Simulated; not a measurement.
Rock-salt MgSe, treated with B3LYP (VWN-RPA form) (plane waves, PAW).

Numerical settings: plane-wave cutoff 520 eV, 8×8×8 k mesh, scalar-relativistic PAW data made under PBE.

Computed at the level's own relaxed cell.

Estimate the Voigt–Reuss–Hill bulk modulus, Voigt–Reuss–Hill shear modulus (Hill average), Young modulus, elastic constant C44, elastic constant C11 and elastic constant C12 that the calculation returns.


* **Voigt–Reuss–Hill bulk modulus**: 61.0 GPa
* **Voigt–Reuss–Hill shear modulus (Hill average)**: 41.4 GPa
* **Young modulus**: 101 GPa
* **elastic constant C44**: 47.1 GPa
* **elastic constant C11**: 107 GPa
* **elastic constant C12**: 38.3 GPa

Elastic constants are with the ions relaxed.

Static lattice: no zero-point or thermal effects.

It cost very roughly 30 core-minutes of CPU time.
